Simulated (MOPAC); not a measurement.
# C2H3N (SMILES C=C=N) at PM7

What is the vertical ionisation energy of C2H3N at PM7? 

The calculation is run with MOPAC 23.2.5.

4 further runs of the same task are left out: 4 set aside as unsound or not needed.

## (1) Starting point

C2H3N has 6 atoms, charge 0, and is taken as a singlet. As SMILES, `C=C=N`. The shape was relaxed beforehand at PM7.

Bond lengths: C1–C2 1.323 Å, C2–N3 1.221 Å, C1–H4 1.076 Å, C1–H5 1.076 Å, N3–H6 0.995 Å. Angles: C1–C2–N3 170.6°, C2–C1–H4 123.4°, C2–C1–H5 123.4°, C2–N3–H6 130.9°, H4–C1–H5 113.2°.

## (2) Vibrational wavenumbers at PM7

calc.mop

```
PM7 FORCE THERMO(200,600,200) AUX(PRECISION=6) THREADS=1
C2H3N frequencies
C=C=N
C     -0.754524 +1    -0.018373 +1    -0.647904 +1
C      0.220487 +1     0.065705 +1     0.242572 +1
N      1.005254 +1     0.282437 +1     1.152095 +1
H     -0.799328 +1     0.587331 +1    -1.535605 +1
H     -1.589588 +1    -0.689054 +1    -0.549433 +1
H      1.895313 +1    -0.114657 +1     1.352218 +1
```

Command:

```sh
mopac calc.mop
```

calc.out:

```text
MOPAC v23.2.5
PM7 CALCULATION RESULTS
[...]
           Empirical Formula: C2 H3 N  =     6 atoms
      MOLECULAR POINT GROUP   :   Cs
[...]
 DIPOLE           X         Y         Z       TOTAL
 POINT-CHG.     0.099    -1.125     0.000     1.129
 HYBRID         0.417    -0.586    -0.000     0.719
 SUM            0.516    -1.711     0.000     1.787
          GRADIENT NORM =   0.14057
[...]
          ZERO POINT ENERGY      28.192 KCAL/MOL
[...]
 FREQUENCY           403.19         C 2 -- N 3         +27.1% (106.3%)      0.0%
[...]
 FREQUENCY           434.18         C 2 -- N 3         +42.8% (111.3%)      0.1%
[...]
 FREQUENCY          2724.27         C 1 -- H 5         +49.6% ( 72.5%)     98.7%
[...]
 FREQUENCY          2782.42         N 3 -- H 6         +47.6% ( 68.8%)     99.5%
[...]
 FREQUENCY          2798.23         N 3 -- H 6         +51.6% ( 72.6%)     98.2%
[...]
 FREQUENCY          3895.40         C 1 -- C 2         +55.8% ( 98.7%)    100.0%
[...]
   TEMP. (K)   PARTITION FUNCTION   H.O.F.    ENTHALPY  HEAT CAPACITY ENTROPY
                                   KCAL/MOL   CAL/MOLE    CAL/K/MOL  CAL/K/MOL
 298.00  VIB.     0.1398D+01                   499.1592     4.9159     2.3410
         ROT.     0.5975D+04                   888.2803     2.9808    20.2603
         INT.     0.8354D+04                  1387.4395     7.8967    22.6012
         TRA.     0.2543D+27                  1480.4672     4.9680    37.0619
         TOT.                       36.749    2867.9067    12.8647    59.6631
 200.00  VIB.     0.1113D+01                   138.9876     2.4478     0.9081
         ROT.     0.3285D+04                   596.1613     2.9808    19.0716
[...]
           FORCE CONSTANT IN CARTESIAN COORDINATES (Millidynes/A)
    ATOM   CHEMICAL       X               Y               Z
   NUMBER   SYMBOL  FORCE CONSTANT  FORCE CONSTANT  FORCE CONSTANT
      1       C       51.761046        1.817882        6.010455
      2       C       64.143765        1.659435        1.872788
      3       N       17.086683        2.476129        0.766507
      4       H        1.913097        0.263894        3.014808
      5       H        1.912923        0.263850        3.015027
      6       H        3.127534        1.655900        0.285728
[...]
 * JOB ENDED NORMALLY *
[...]
```

It took 0.1 s on 1 thread of Arm Neoverse N1, shared host.

## (3) The doublet cation: the energy at PM7

c2h3n.mop

```
pm7 1scf doublet charge=1 uhf disp aux(precision=6) t=10m threads=1
C2H3N, PM7

C -0.754524 1 -0.018373 1 -0.647904 1
C 0.220487 1 0.065705 1 0.242572 1
N 1.005254 1 0.282437 1 1.152095 1
H -0.799328 1 0.587331 1 -1.535605 1
H -1.589588 1 -0.689054 1 -0.549433 1
H 1.895313 1 -0.114657 1 1.352218 1
```

Command:

```sh
mopac c2h3n.mop
```

c2h3n.out:

```text
MOPAC v23.2.5
PM7 CALCULATION RESULTS
[...]
           Empirical Formula: C2 H3 N  =     6 atoms
      MOLECULAR POINT GROUP   :   Cs
[...]
     SCF FIELD WAS ACHIEVED
[...]
     *    WARNING - An energy term is incorrect or missing!
     *    FINAL HEAT OF FORMATION     =    246.00725 KCAL/MOL
     *    SUM OF CONTRIBUTIONS TO HoF =    245.95151 KCAL/MOL
     *                     DIFFERENCE =      0.05575 KCAL/MOL
          TOTAL ENERGY            =       -462.10066 EV
          ELECTRONIC ENERGY       =      -1173.04952 EV
          CORE-CORE REPULSION     =        710.94887 EV
          COSMO AREA              =         81.22 SQUARE ANGSTROMS
          COSMO VOLUME            =         62.27 CUBIC ANGSTROMS
          IONIZATION POTENTIAL    =         17.323446 EV
          ALPHA SOMO LUMO (EV)    =        -17.323 -6.580
          BETA  SOMO LUMO (EV)    =        -18.946 -8.776
          NO. OF ALPHA ELECTRONS  =          8
          NO. OF BETA  ELECTRONS  =          7
[...]
                             CARTESIAN COORDINATES
   1    C       -0.754524000    -0.018373000    -0.647904000
   2    C        0.220487000     0.065705000     0.242572000
   3    N        1.005254000     0.282437000     1.152095000
   4    H       -0.799328000     0.587331000    -1.535605000
   5    H       -1.589588000    -0.689054000    -0.549433000
   6    H        1.895313000    -0.114657000     1.352218000
           Empirical Formula: C2 H3 N  =     6 atoms
      MOLECULAR POINT GROUP   :   Cs
[...]
              NET ATOMIC CHARGES AND DIPOLE CONTRIBUTIONS
  ATOM NO.   TYPE          CHARGE      No. of ELECS.   s-Pop       p-Pop
    1          C          -0.070470        4.0705     1.12205     2.94842
    2          C           0.293716        3.7063     1.10833     2.59796
    3          N          -0.091857        5.0919     1.59267     3.49919
    4          H           0.237447        0.7626     0.76255
    5          H           0.237421        0.7626     0.76258
    6          H           0.393743        0.6063     0.60626
 DIPOLE           X         Y         Z       TOTAL
 POINT-CHG.     0.144    -0.862    -0.999     1.328
 HYBRID         0.448    -0.044     0.303     0.542
 SUM            0.592    -0.906    -0.697     1.287
[...]
                    (S**2)  =    0.804804
[...]
 * JOB ENDED NORMALLY *
[...]
```

Run time: 0.04 s. Hardware: 1 thread of Arm Neoverse N1, shared host.

## (4) What came out

Level: PM7.

```
                                          quantity           value
                     run 2, PM7: heat of formation   36.7 kcal/mol
            run 2, PM7: lowest harmonic wavenumber        403 cm⁻¹
           run 2, PM7: highest harmonic wavenumber       3895 cm⁻¹
                     run 2, PM7: zero-point energy    118.0 kJ/mol
                      doublet cation: total energy    -16.98189 Eh
        doublet cation: HOMO energy (over α and β)       -17.32 eV
        doublet cation: LUMO energy (over α and β)        -8.78 eV
                 doublet cation: dispersion energy    -0.46 kJ/mol
                 doublet cation: heat of formation  246.0 kcal/mol
                              doublet cation: ⟨S²⟩           0.805
vertical ionisation energy (to the doublet cation)        9.074 eV
```

Removing an electron at fixed nuclei costs 9.07 eV (876 kJ/mol). All 12 modes (run 2, PM7) are real, so the shape is a minimum at this level.
